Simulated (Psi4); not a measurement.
# One shape, several levels: C2H3N3 (1H-1,2,4-triazole)

Wanted: a comparison of 4 runs (BHLYP/def2-SVP, CAM-B3LYP/def2-SVP, M06-2X/def2-SVP, wB97X/def2-SVP) of C2H3N3 (1H-1,2,4-triazole). 

The results are computed with Psi4 1.11.

### 1 Starting point

The species is C2H3N3 (8 atoms), meant as a singlet with charge 0. As SMILES, `c1nc[nH]n1`. The C3–H7 distance was set to 2.375 Å, away from the relaxed value. At this shape a bond of the SMILES string is far longer than usual.

Bond lengths: C1–N2 1.355 Å, N2–C3 1.313 Å, C3–N4 1.340 Å, C1–N5 1.316 Å, N4–N5 1.340 Å, C1–H6 1.079 Å, N4–H8 1.005 Å. Angles: C1–N2–C3 102.7°, N2–C1–N5 115.0°, N2–C3–N4 109.8°, C3–N4–N5 110.5°, C1–N5–N4 102.0°, N2–C1–H6 123.3°, N5–C1–H6 121.6°, C3–N4–H8 129.4°, N5–N4–H8 120.1°.

### 2 Energy and forces at BHLYP/def2-SVP (run 1)

File c2h3n3.xyz:

```xyz
8
C2H3N3
C     -1.606468     1.755474    -0.474273
N     -0.309608     1.607944    -0.110543
C     -0.173128     0.303614    -0.052833
N     -1.333918    -0.287996    -0.367433
N     -2.269328     0.631094    -0.642043
H     -2.075728     2.716434    -0.619573
H      1.798670    -0.892590     0.514800
H     -1.559048    -1.266726    -0.415403
```

File calc.py:

```python
import psi4

psi4.set_memory('2200 MB')
psi4.set_num_threads(1)
psi4.set_output_file('psi4.out', False)

with open('c2h3n3.xyz') as f:
    atoms = ''.join(f.readlines()[2:])
m = psi4.geometry('0 1\n' + atoms + 'symmetry c1')

options = {'basis': 'def2-SVP', 'puream': True, 'e_convergence': 1e-09, 'd_convergence': 1e-08, 'scf_type': 'pk', 'dft_radial_points': 99, 'dft_spherical_points': 590}
psi4.set_options(options)

energy_value, wavefunction = psi4.gradient("BHHLYP", molecule=m, return_wfn=True)
print('gradient / Eh bohr^-1')
print(energy_value.np.round(6))
print(f'energy = {wavefunction.energy():.10f} Eh')
for k, v in sorted(psi4.core.scalar_variables().items()):
    print(f'{k:45s} {v:18.10f}')
```

Launch:

```
python calc.py
```

psi4.out:

```text
[...]
  Running in c1 symmetry.
[...]
  Nuclear repulsion =  162.975303606750941
[...]
  Multiplicity = 1
[...]
  Nalpha       = 18
  Nbeta        = 18
[...]
    Number of basis functions: 85
[...]
   @RKS iter   1:  -241.47585341642230    4.82824e-02   6.66250e-03 DIIS/ADIIS
[...]
   @RKS iter  14:  -241.71327862093665   -4.00746e-12   6.32291e-09 DIIS
[...]
  @RKS Final Energy:  -241.71327862093665
   => Energetics <=
    Nuclear Repulsion Energy =            162.9753036067509413
    One-Electron Energy =                -648.8484214095427660
    Two-Electron Energy =                 260.9760754465658579
    DFT Exchange-Correlation Energy =     -16.8162362647106711
    Empirical Dispersion Energy =           0.0000000000000000
    VV10 Nonlocal Energy =                  0.0000000000000000
    Total Energy =                       -241.7132786209366770
[...]
 Multipole Moments:
 ------------------------------------------------------------------------------------
     Multipole            Electronic (a.u.)      Nuclear  (a.u.)        Total (a.u.)
 ------------------------------------------------------------------------------------
 L = 1.  Multiply by 2.5417464519 to convert [e a0] to [Debye]
 Dipole X            :         -1.4469435            1.4578676            0.0109240
 Dipole Y            :          0.6586755           -1.6193221           -0.9606466
 Dipole Z            :         -0.4132293            0.4307688            0.0175395
 Magnitude           :                                                    0.9608688
[...]
  -Total Gradient:
     Atom            X                  Y                   Z
    ------   -----------------  -----------------  -----------------
       1        0.003014039550     0.008962278762     0.000698652630
       2       -0.011380396777     0.036568289523    -0.003717172098
       3       -0.022300070370    -0.014226709264    -0.006005365102
       4       -0.008475130746     0.009620737814    -0.002505866010
       5       -0.011964560577    -0.007940189599    -0.003213010124
       6       -0.000109132984    -0.001789491984    -0.000002858357
       7        0.053351821250    -0.031084266391     0.015339023032
       8       -0.002139128773    -0.000108903653    -0.000594145027
[...]
```

The script printed:

```text
gradient / Eh bohr^-1
[[ 3.0140e-03  8.9620e-03  6.9900e-04]
 [-1.1380e-02  3.6568e-02 -3.7170e-03]
 [-2.2300e-02 -1.4227e-02 -6.0050e-03]
 [-8.4750e-03  9.6210e-03 -2.5060e-03]
 [-1.1965e-02 -7.9400e-03 -3.2130e-03]
 [-1.0900e-04 -1.7890e-03 -3.0000e-06]
 [ 5.3352e-02 -3.1084e-02  1.5339e-02]
 [-2.1390e-03 -1.0900e-04 -5.9400e-04]]
energy = -241.7132786209 Eh
CURRENT ENERGY                                   -241.7132786209
CURRENT REFERENCE ENERGY                         -241.7132786209
DD SOLVATION ENERGY                                 0.0000000000
DFT FUNCTIONAL TOTAL ENERGY                      -241.7132786209
DFT TOTAL ENERGY                                 -241.7132786209
DFT VV10 ENERGY                                     0.0000000000
DFT XC ENERGY                                     -16.8162362647
GRID ELECTRONS ALPHA                               18.0000004564
GRID ELECTRONS BETA                                18.0000004564
GRID ELECTRONS TOTAL                               36.0000009129
NUCLEAR REPULSION ENERGY                          162.9753036068
ONE-ELECTRON ENERGY                              -648.8484214095
PCM POLARIZATION ENERGY                             0.0000000000
PE ENERGY                                           0.0000000000
SCF ITERATION ENERGY                             -241.7132786209
SCF ITERATIONS                                     14.0000000000
SCF TOTAL ENERGY                                 -241.7132786209
TWO-ELECTRON ENERGY                               260.9760754466
XC GRID RADIAL POINTS                              99.0000000000
XC GRID SPHERICAL POINTS                          590.0000000000
XC GRID TOTAL POINTS                           439970.0000000000
```

It took 29 s on 1 thread of AMD EPYC 7R43 (Zen 3), shared host; peak memory 1.2 GiB.

### 3 Energy and gradient at CAM-B3LYP/def2-SVP (run 2)

File c2h3n3.dat:

```
memory 2.2 GB

molecule geom {
  0 1
  C     -1.606468     1.755474    -0.474273
  N     -0.309608     1.607944    -0.110543
  C     -0.173128     0.303614    -0.052833
  N     -1.333918    -0.287996    -0.367433
  N     -2.269328     0.631094    -0.642043
  H     -2.075728     2.716434    -0.619573
  H      1.798670    -0.892590     0.514800
  H     -1.559048    -1.266726    -0.415403
  symmetry c1
  no_reorient
  no_com
}

set basis def2-SVP
set reference rks
set puream true
set e_convergence 1e-09
set d_convergence 1e-08
set scf_type pk
set dft_radial_points 99
set dft_spherical_points 590

e_tot, wfn = gradient("cam-b3lyp", return_wfn=True)
oeprop(wfn, "MULLIKEN_CHARGES", "MAYER_INDICES", "QUADRUPOLE")
```

Launch:

```
psi4 -i c2h3n3.dat -o c2h3n3.out -n 1
```

c2h3n3.out:

```text
[...]
  Running in c1 symmetry.
[...]
  Nuclear repulsion =  162.975303606750941
[...]
  Multiplicity = 1
[...]
  Nalpha       = 18
  Nbeta        = 18
[...]
    Number of basis functions: 85
[...]
   @RKS iter   1:  -241.48852600770675    4.97133e-02   7.24899e-03 ADIIS/DIIS
[...]
   @RKS iter  15:  -241.76005704042788   -4.51905e-12   2.35016e-09 DIIS
[...]
  @RKS Final Energy:  -241.76005704042788
   => Energetics <=
    Nuclear Repulsion Energy =            162.9753036067509413
    One-Electron Energy =                -648.9894047011817975
    Two-Electron Energy =                 267.9057305084591576
    DFT Exchange-Correlation Energy =     -23.6516864544561862
    Empirical Dispersion Energy =           0.0000000000000000
    VV10 Nonlocal Energy =                  0.0000000000000000
    Total Energy =                       -241.7600570404279097
[...]
  -Total Gradient:
     Atom            X                  Y                   Z
    ------   -----------------  -----------------  -----------------
       1        0.000580162454     0.003010698312     0.000110553319
       2       -0.015175235397     0.030575898027    -0.004684772378
       3       -0.030778967104    -0.010990449114    -0.008417367106
       4       -0.007463156413     0.009374665620    -0.002220110047
       5       -0.001143469457    -0.002765651083    -0.000275136553
       6        0.002637226601    -0.006892461374     0.000839606847
       7        0.051462374302    -0.029894383147     0.014794458904
       8       -0.000122413038     0.007582906643    -0.000148223090
[...]
 Multipole Moments:
 ------------------------------------------------------------------------------------
     Multipole            Electronic (a.u.)      Nuclear  (a.u.)        Total (a.u.)
 ------------------------------------------------------------------------------------
 L = 1.  Multiply by 2.5417464519 to convert [e a0] to [Debye]
 Dipole X            :         75.3779561          -75.4069888           -0.0290327
 Dipole Y            :        -51.1459641           50.2080200           -0.9379441
 Dipole Z            :         21.7812714          -21.7752102            0.0060612
 Magnitude           :                                                    0.9384129
 L = 2.  Multiply by 1.3450342976 to convert [e a0^2] to [Debye ang]
 Quadrupole XX       :       -290.5009210          267.1659120          -23.3350090
 Quadrupole XY       :        118.3237107         -119.0094051           -0.6856944
[...]
```

Run time: 39 s. Hardware: 1 thread of AMD EPYC 7R43 (Zen 3), shared host; peak memory 1.2 GiB.

Run 3 isn't shown in full; the table further down has it.

### 4 Energy and gradient at wB97X/def2-SVP (run 4)

File job.in:

```
memory 2200 MB

molecule system {
  C
  N 1 1.354958
  C 2 1.31272 1 102.67946
  N 3 1.340302 2 109.76834 1 -0.00244
  N 1 1.315964 2 115.04325 3 0.00244
  H 1 1.079241 5 121.64106 4 -179.99917
  H 3 2.3751 2 126.67281 1 179.99855
  H 4 1.005434 5 120.10942 1 -179.99957
  symmetry c1
}

set {
  basis                def2-SVP
  puream               true
  e_convergence        1e-09
  d_convergence        1e-08
  scf_type             pk
  dft_radial_points    99
  dft_spherical_points 590
}

energy_value, wavefunction = gradient("wb97x", return_wfn=True)
oeprop(wavefunction, "WIBERG_LOWDIN_INDICES", "MAYER_INDICES", "QUADRUPOLE")
print_variables()
```

Launch:

```
psi4 -i job.in -o job.out -n 1
```

job.out:

```text
[...]
  Running in c1 symmetry.
[...]
  Nuclear repulsion =  162.975288296943489
[...]
  Multiplicity = 1
[...]
  Nalpha       = 18
  Nbeta        = 18
[...]
    Number of basis functions: 85
[...]
   @RKS iter   1:  -241.60468514979308   -1.13988e-01   6.24662e-03 ADIIS/DIIS
[...]
   @RKS iter  15:  -241.80574421328180   -3.01270e-12   7.04299e-09 DIIS
[...]
  @RKS Final Energy:  -241.80574421328180
   => Energetics <=
    Nuclear Repulsion Energy =            162.9752882969434893
    One-Electron Energy =                -648.8875303340397522
    Two-Electron Energy =                 266.8659046299842998
    DFT Exchange-Correlation Energy =     -22.7594068061698529
    Empirical Dispersion Energy =           0.0000000000000000
    VV10 Nonlocal Energy =                  0.0000000000000000
    Total Energy =                       -241.8057442132817982
[...]
  -Total Gradient:
     Atom            X                  Y                   Z
    ------   -----------------  -----------------  -----------------
       1        0.000005604685     0.004566579689    -0.000683055902
       2       -0.000006293650     0.025221532577    -0.020293438779
       3        0.000003247887    -0.011269055703    -0.032928693005
       4       -0.000001662332     0.007625842319    -0.006877236325
       5       -0.000001769317    -0.000779421955    -0.001831977553
       6       -0.000000537332    -0.007162512462     0.003864218450
       7        0.000001645436    -0.025359854565     0.059802429175
       8       -0.000000235029     0.007187734213    -0.001020607055
[...]
 Multipole Moments:
 ------------------------------------------------------------------------------------
     Multipole            Electronic (a.u.)      Nuclear  (a.u.)        Total (a.u.)
 ------------------------------------------------------------------------------------
 L = 1.  Multiply by 2.5417464519 to convert [e a0] to [Debye]
 Dipole X            :         -0.0000428            0.0000320           -0.0000109
 Dipole Y            :          0.4922525           -1.4443452           -0.9520927
 Dipole Z            :         -1.5903032            1.6873092            0.0970060
 Magnitude           :                                                    0.9570218
 L = 2.  Multiply by 1.3450342976 to convert [e a0^2] to [Debye ang]
 Quadrupole XX       :        -22.5436838            0.0000001          -22.5436837
 Quadrupole XY       :         -0.0020221            0.0021009            0.0000788
[...]
```

Wall time 46 s (1 thread of AMD EPYC 7R43 (Zen 3), shared host); peak memory 1.3 GiB.

### 5 The series

```
run               level  energy (Eh)  dipole moment (D)  HOMO energy (eV)  LUMO energy (eV)  wall time
  1      BHLYP/def2-SVP  -241.713279               2.44             -9.11             -3.42       29 s
  2  CAM-B3LYP/def2-SVP  -241.760057               2.39             -9.39             -3.14       39 s
  3     M06-2X/def2-SVP  -241.770594               2.46             -9.22             -3.39       93 s
  4      wB97X/def2-SVP  -241.805744               2.43            -10.40             -2.21       46 s
```

### 6 Outcome

| quantity | value |
| --- | --- |
| run 4: total energy | -241.80574 Eh |
| run 4: dipole moment | 2.43 D |
| run 4: HOMO energy | -10.40 eV |
| run 4: LUMO energy | -2.21 eV |
| run 4: HOMO–LUMO gap | 8.19 eV |
| run 4: largest force on an atom | 3.340 eV/Å |

In words: The dipole moment (its size) runs from 2.39 D (CAM-B3LYP/def2-SVP) to 2.46 D (M06-2X/def2-SVP). The HOMO–LUMO gap runs from 5.69 eV (BHLYP/def2-SVP) to 8.19 eV (wB97X/def2-SVP). Totals of different functionals can't be ranked against each other. In runs 1, 2, 3, 4 a closed-shell determinant meets a far-stretched bond, which it describes badly. All runs together took 3.4 min, the longest 93 s.
